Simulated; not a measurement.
System: cubic perovskite KNbO₃ (cubic high-temperature phase). Method: PBE (PAW).

Settings: plane-wave cutoff 520 eV, 8×8×8 k mesh, Fermi–Dirac smearing 0.01 eV, no spin polarisation, scalar-relativistic PAW data made under PBE.

Cell (relaxed at this level):

```yaml
crystal:
  lattice:
    - [4.02645, 0.00000, 0.00000]
    - [0.00000, 4.02645, 0.00000]
    - [0.00000, 0.00000, 4.02645]
  atoms:
    - { symbol: K, position: [0.00000, 0.00000, 0.00000] }
    - { symbol: Nb, position: [0.50000, 0.50000, 0.50000] }
    - { symbol: O, position: [0.50000, 0.00000, 0.50000] }
    - { symbol: O, position: [0.00000, 0.50000, 0.50000] }
    - { symbol: O, position: [0.50000, 0.50000, 0.00000] }
```

What does this level give for the bulk modulus, band gap, smallest direct gap on the k points sampled and pressure derivative B′ of the bulk modulus?


- bulk modulus = 176 GPa
- band gap = 1.53 eV
- smallest direct gap on the k points sampled = 2.18 eV
- pressure derivative B′ of the bulk modulus = 4.5

Note: the relaxation could not lower the start's symmetry, so the cell can be a saddle point above a distorted one.

Spin–orbit coupling is not included.
